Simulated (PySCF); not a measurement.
A run for PySCF: R-HF/3-21G on PH3 (SMILES P).

```python
from pyscf import gto, scf, dft, mp
from pyscf.data.elements import chemcore

mol = gto.M(
    atom='''
    P    -0.49586256   -0.55325308    0.41387255
    H    -1.84810845   -0.66957907    0.01012929
    H    -0.16150490    0.39960014   -0.57888956
    H    -0.05445446   -1.66632094   -0.34205956
    ''',
    basis='3-21g',
    charge=0, spin=0, verbose=3, max_memory=1800)
mf = scf.RHF(mol)
mf.conv_tol = 1e-8
mf.max_cycle = 100
mf.kernel()
if not mf.converged:
    mf = mf.newton().run(mf.mo_coeff, mf.mo_occ)
```

Task: Predict the final total energy.

Result: -340.7043 hartree.
